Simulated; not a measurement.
# A small benchmark: atomisation enthalpy at 298 K

6 molecules with nitrogen; the atomisation enthalpy at 298 K in kJ/mol, computed less measured. Shapes, held fixed at every level: PBE0-D4/def2-TZVP. Flexible molecules stand in one conformer, not always the lowest. Thermal terms are harmonic and unscaled (PBE0-D4/def2-TZVP); the spin-orbit lowering of the free atoms is taken from their spectra. Programs: an electronic-structure code. Measured values: CRC Handbook of Chemistry and Physics, NIST-JANAF tables.

Levels: A = BHLYP-D4/def2-TZVPP; B = wB97M-V/def2-TZVPP; C = CCSD(T)/def2-SVP.

```
                  molecule  from tabulated heats     A    B     C
C2F3N (SMILES N#CC(F)(F)F)                  2640  -207  +15  -140
        C3H4N2 (imidazole)                  3835  -156  +26  -213
           C4H5N (pyrrole)                  4322  -148  +18  -203
     C4H7N (butyronitrile)                  4832  -150   +9  -212
   C5H7N (1-methylpyrrole)                  5480  -172  +19  -241
       C4H9NO (butyramide)                  5833  -189  +15  -282
```

Question: Which level does best on this set, which worst, and which err to one side?

Answer: 
| level | kind | mean error | mean absolute error | worst case |
| --- | --- | --- | --- | --- |
| BHLYP-D4/def2-TZVPP | global hybrid | -170.3 | 170.3 | C2F3N |
| wB97M-V/def2-TZVPP | range-separated hybrid | +17.0 | 17.0 | C3H4N2 |
| CCSD(T)/def2-SVP | coupled cluster or CI | -215.2 | 215.2 | C4H9NO |

On this set wB97M-V/def2-TZVPP has the smallest mean absolute error and CCSD(T)/def2-SVP the largest. BHLYP-D4/def2-TZVPP is too low in 6 of 6; wB97M-V/def2-TZVPP is too high in 6 of 6; CCSD(T)/def2-SVP is too low in 6 of 6. The heats of C2F3N come from older tables and can be uncertain by 10 kJ/mol or more. For CCSD(T)/def2-SVP the error grows with the size of the molecule. Correlated wave functions converge slowly with the basis. The set is small.

Timing: 24 timed runs behind this (inputs of 6 to 15 atoms) took 1.9 s to 3.4 min of wall time each (median 6 s), on 2 to 4 threads of various AMD EPYC, Arm Neoverse and Intel Xeon processors (where recorded), plus one NVIDIA H100 GPU for 4 of the runs. Some hosts and some GPUs were shared, so the times are rough. The program was a development build.
